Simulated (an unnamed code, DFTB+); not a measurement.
## C3H7N: which of these isomers lies lowest?

2 of its isomers, all singlets with charge 0: A = cyclopropylamine `NC1CC1`; B = allylamine `C=CCN`.

Shapes, held fixed at every level: PBE0-D4/def2-TZVP. Flexible molecules stand in one conformer, not always the lowest. Programs: unnamed code, DFTB+ 25.1.

A:

```xyz
11

N    -1.1413    0.9226   -0.4393
C     0.1638    0.4898   -0.0377
C     0.2304   -0.6358    0.9445
C     0.5952   -0.8682   -0.4913
H    -1.1164    1.3511   -1.3562
H    -1.5142    1.6046    0.2094
H     0.9548    1.2359    0.0425
H     1.0209   -0.6273    1.6844
H    -0.7177   -1.0335    1.2834
H     1.6374   -1.0202   -0.7423
H    -0.1128   -1.4189   -1.0974
```

B:

```xyz
11

C    -1.4535    1.1481    0.0669
C    -0.7849    0.0079    0.1419
C     0.6959   -0.1090    0.2878
N     1.2605   -0.9263   -0.7818
H    -2.5338    1.1699   -0.0180
H    -0.9416    2.1052    0.0883
H    -1.3337   -0.9332    0.1119
H     0.9134   -0.5036    1.2953
H     1.1427    0.8879    0.2350
H     2.2547   -1.0530   -0.6371
H     0.8456   -1.8509   -0.7698
```

Electronic energies in kJ/mol, without zero-point or thermal terms.

**Question.** From chemical knowledge, estimate the order of stability.

**Answer.** B < A in rising energy, over a span of 13 kJ/mol, by CCSD(T)/CBS estimate. PBE-D4/def2-TZVPP (by under 2 kJ/mol), PBE0-D4/def2-TZVPP, r2SCAN0-D4/def2-TZVPP, wB97X-V/def2-TZVPP put A lowest. The B − A difference spans -43.9 to +6.5 kJ/mol over the levels. The CBS estimate extrapolates MP2 from def2-TZVPP and def2-QZVPP and adds CCSD(T) − MP2 in the triple-zeta set, cores frozen.

```json
{"level": "DFTB1", "kind": "semi-empirical", "B − A": "-43.9"}
{"level": "PBE-D4/def2-TZVPP", "kind": "GGA", "B − A": "+0.1"}
{"level": "r2SCAN-D4/def2-TZVPP", "kind": "meta-GGA", "B − A": "-0.7"}
{"level": "B3LYP-D4/def2-TZVPP", "kind": "global hybrid", "B − A": "-16.6"}
{"level": "PBE0-D4/def2-TZVPP", "kind": "global hybrid", "B − A": "+6.5"}
{"level": "r2SCAN0-D4/def2-TZVPP", "kind": "global hybrid", "B − A": "+5.1"}
{"level": "wB97X-V/def2-TZVPP", "kind": "range-separated hybrid", "B − A": "+4.5"}
{"level": "CCSD(T)/def2-TZVPP", "kind": "coupled cluster or CI", "B − A": "-11.4"}
{"level": "CCSD(T)/CBS estimate", "kind": "coupled cluster or CI", "B − A": "-12.9"}
```

Timing: 20 timed runs behind this (inputs of 11 atoms), on 1 to 4 threads of various AMD EPYC, Arm Neoverse and Intel Xeon processors (where recorded). Among them: B3LYP-D4/def2-TZVPP single point in the unnamed code (2 runs), 2.1 to 3.2 s each on 2 to 4 threads; wB97X-V/def2-TZVPP single point in the unnamed code (2 runs), 3.9 to 5.5 s each on 2 to 4 threads; PBE0-D4/def2-TZVP vibrational analysis in the unnamed code (2 runs), 63 to 86 s each on 2 to 4 threads. Each time covers all that its run computed. Some hosts were shared, so the times are rough. The unnamed code was a development build.
